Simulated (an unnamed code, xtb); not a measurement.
Redistribution: C3H8 + CH2N2 → C3H9N + HCN

Species: C3H8 (propane) `CCC`, singlet; CH2N2 `N#CN`, singlet; C3H9N (isopropylamine) `CC(C)N`, singlet; HCN (hydrogen cyanide) `C#N`, singlet. The partners trade H for NH2; both sit on C, so the bond types are kept.

Shapes, held fixed at every level: PBE0-D4/def2-TZVP. Flexible molecules stand in one conformer, not always the lowest. Programs: unnamed code, xtb 6.7.1, xtb 6.7.1 later snapshot. The zero-point and thermal change to 298 K, harmonic and unscaled (PBE0-D4/def2-TZVP), is -1.0 kJ/mol.

```
               level                    kind  ΔH(298 K) (kJ/mol)  less CCSD(T)/CBS estimate core time (sum over the molecules)
            GFN2-xTB          semi-empirical               +84.9                      +73.6                                  –
  PBE0-D4/def2-TZVPP           global hybrid               +33.7                      +22.4                               17 s
  wB97M-V/def2-TZVPP  range-separated hybrid               +20.9                       +9.6                               71 s
  wB97X-V/def2-TZVPP  range-separated hybrid               +23.7                      +12.4                               51 s
   B2PLYP/def2-TZVPP           double hybrid               +25.5                      +14.2                               32 s
    CCSD(T)/def2-SVP   coupled cluster or CI               +17.6                       +6.3                               20 s
  CCSD(T)/def2-TZVPP   coupled cluster or CI               +13.2                       +1.9                            8.7 min
     CCSD/def2-TZVPP   coupled cluster or CI               +14.6                       +3.3                                  –
CCSD(T)/CBS estimate   coupled cluster or CI               +11.3                        0.0                             12 min
```

The highest level, CCSD(T)/CBS estimate, gives ΔH(298 K) = +11.3 kJ/mol; the levels span +11.3 to +84.9. GFN2-xTB strays far from the other rows. The column of differences is taken from that level and isn't an error. No measured value is set beside it here. The CBS estimate extrapolates MP2 from def2-TZVPP and def2-QZVPP and adds CCSD(T) − MP2 in the triple-zeta set, cores frozen. Core time is wall time times threads, on shared x86 and Arm servers, and rough.

Time and hardware: 1 to 4 threads of various AMD EPYC, Arm Neoverse and Intel Xeon processors (where recorded). For example: PBE0-D4/def2-TZVPP single point in the unnamed code (4 runs, 3 to 13 atoms), 0.3 to 2.3 s each on 2 to 4 threads; wB97M-V/def2-TZVPP single point in the unnamed code (4 runs, 3 to 13 atoms), 0.95 to 11 s each on 2 to 4 threads; PBE0-D4/def2-TZVP vibrational analysis in the unnamed code (4 runs, 3 to 13 atoms), 3.6 s to 1.7 min each on 2 to 4 threads. Each time covers all that its run computed. Some hosts were shared with other jobs. The unnamed code was a development build.
